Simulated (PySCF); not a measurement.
## Telling isomers of C₇H₆N₂ apart by NMR

Computed data (PySCF): shielding tensors at PBE0/pcSseg-1 (GIAO), structure optimised with GFN2-xTB. Non-relativistic Hamiltonian, one conformer, isolated molecule, equivalent nuclei averaged.

Scale: 1H (σ = 31.72 ppm), 13C (σ = 186.93 ppm) vs TMS (reference shieldings calculated alike). Where no couplings were computed, multiplicities follow the n + 1 count of equivalent neighbours, and m marks all less simple cases (inequivalent or close neighbours, rings, F or P nearby). Shifts are as computed. Against solution values, carbons near 30 ppm lie about +3 ppm off and those near 130 ppm about +5 ppm. Of 1211 compounds with measured shifts, 218 miss one by over three times the rms of a fit or turn the order of signals round; such compounds aren't used in these exercises. OH and NH positions are gas-phase values without hydrogen bonding to other molecules.

(1) Tabulate the signals of `c1ccn2ccnc2c1`, `N#Cc1ccc(N)cc1`, `N#Cc1ccccc1N`, `CC#Cc1cccnn1`, `[H]/N=C1\Cc2cnccc21` and their relative energies.

(2) What is the quickest way to tell c1ccn2ccnc2c1 from N#Cc1ccc(N)cc1?

(3) What is the quickest way to tell N#Cc1ccccc1N from [H]/N=C1\Cc2cnccc21?

(4) What is the quickest way to tell c1ccn2ccnc2c1 from CC#Cc1cccnn1?

Answers

(1) 
```json
{"SMILES": "c1ccn2ccnc2c1", "carbon types": "1×C 6×CH", "δC": "149.4, 141.9, 128.6, 127.6, 125.6, 117.8, 113.6", "δH": "8.38 (d, 1H), 7.98 (d, 1H), 7.94 (m, 1H), 7.60 (m, 1H), 7.39 (m, 1H), 7.05 (m, 1H)", "E rel. (kcal/mol)": "0.0"}
{"SMILES": "N#Cc1ccc(N)cc1", "carbon types": "3×C 4×CH", "δC": "154.2, 141.9, 125.0, 116.5, 104.6", "δH": "7.74 (d, 2H), 6.70 (d, 2H), 3.78 (br s, 2H)", "E rel. (kcal/mol)": "2.8"}
{"SMILES": "N#Cc1ccccc1N", "carbon types": "3×C 4×CH", "δC": "155.5, 141.0, 139.5, 122.8, 121.3, 116.5, 97.0", "δH": "7.70 (d, 1H), 7.55 (m, 1H), 6.87 (m, 1H), 6.77 (d, 1H), 4.40 (br s, 2H)", "E rel. (kcal/mol)": "2.1"}
{"SMILES": "CC#Cc1cccnn1", "carbon types": "3×C 3×CH 1×CH3", "δC": "151.7, 151.6, 134.9, 128.7, 101.9, 85.5, 5.8", "δH": "9.39 (d, 1H), 7.50 (d, 1H), 7.32 (m, 1H), 2.41 (s, 3H)", "E rel. (kcal/mol)": "66.7"}
{"SMILES": "[H]/N=C1\\Cc2cnccc21", "carbon types": "3×C 3×CH 1×CH2", "δC": "172.7, 161.5, 154.8, 149.7, 147.2, 118.3, 47.0", "δH": "11.23 (br s, 1H), 9.14 (d, 1H), 9.09 (s, 1H), 7.55 (d, 1H), 3.82 (s, 2H)", "E rel. (kcal/mol)": "36.7"}
```

Energies are electronic energies at PBE0/pcSseg-1 on these geometries, without zero-point or thermal terms, each for the one conformer computed, which needn't be the lowest.

(2) Count the carbon signals: 7 against 5. The first has an aromatic CH next to a ring nitrogen at 128.6 ppm, the second a substituted aromatic carbon (C) at 104.6 ppm. Their most deshielded carbons lie at 149.4 and 154.2 ppm. In the proton spectra the most deshielded non-exchanging signals are 8.38 (d, 1H) and 7.74 (d, 2H).

(3) Both give the same number of carbon signals, but DEPT or the intensities differ. The first has a substituted aromatic carbon (C) at 97.0 ppm, the second an sp3 CH2 on an aromatic ring at 47.0 ppm. Their most deshielded carbons lie at 155.5 and 172.7 ppm. In the proton spectra the most deshielded non-exchanging signals are 7.70 (d, 1H) and 9.14 (d, 1H).

(4) Both give the same number of carbon signals, but DEPT or the intensities differ. The first has an aromatic CH next to a ring nitrogen at 113.6 ppm, the second an alkyne carbon (C) at 85.5 ppm. Their most deshielded carbons lie at 149.4 and 151.7 ppm. In the proton spectra the most deshielded non-exchanging signals are 8.38 (d, 1H) and 9.39 (d, 1H).

Timing: 5 timed runs behind this (PBE0/pcSseg-1 NMR shielding; inputs of 15 atoms) took 31 s to 1.8 min of wall time each (median 42 s), on one thread of Intel Xeon Platinum 8259CL or Intel Xeon at 2.5 GHz (where recorded). Some hosts were shared, so the times are rough.
